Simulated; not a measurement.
The volume per atom in a series of structures.

Cell A: TaN (rock salt, Fm-3m), 2 atoms in the cell; metallic (partly filled levels) with PBE, k-point mesh 14×14×14 on the run's own vectors.
```xyz
2
Lattice="0.0000 2.2086 2.2086 2.2086 0.0000 2.2086 2.2086 2.2086 0.0000" Properties=species:S:1:pos:R:3 pbc="T T T"
Ta     2.2086     2.2086     2.2086
N      0.0000     0.0000     0.0000
```

Cell B: TaN (P-6m2), 2 atoms in the cell; this is a cell whose start was taken from, or built on, an entry of a structure database, and that this text hasn't matched to a measured one; metallic (partly filled levels) with PBE, k-point mesh 12×18×18 on the run's own vectors.
```xyz
2
Lattice="0.0000 0.0000 2.8978 2.9500 0.0000 0.0000 -1.4750 2.5548 0.0000" Properties=species:S:1:pos:R:3 pbc="T T T"
Ta     0.0000     0.0000     1.4489
N      1.4750     0.8516     0.0000
```

Plane-wave PAW calculations with the program, its default PAW set. Each column's cells are at rest at that level. Cells are local rest points, mostly with their start's symmetry. The meshes named are those of the closing points.

Values (Å³):

```csv
cell,PBE,r2SCAN (own geometry)
A,10.77,10.62
B,10.92,10.77
```

With PBE the value of B exceeds that of A by 0.15 Å³. With r2SCAN (own geometry) the value of B exceeds that of A by 0.15 Å³.
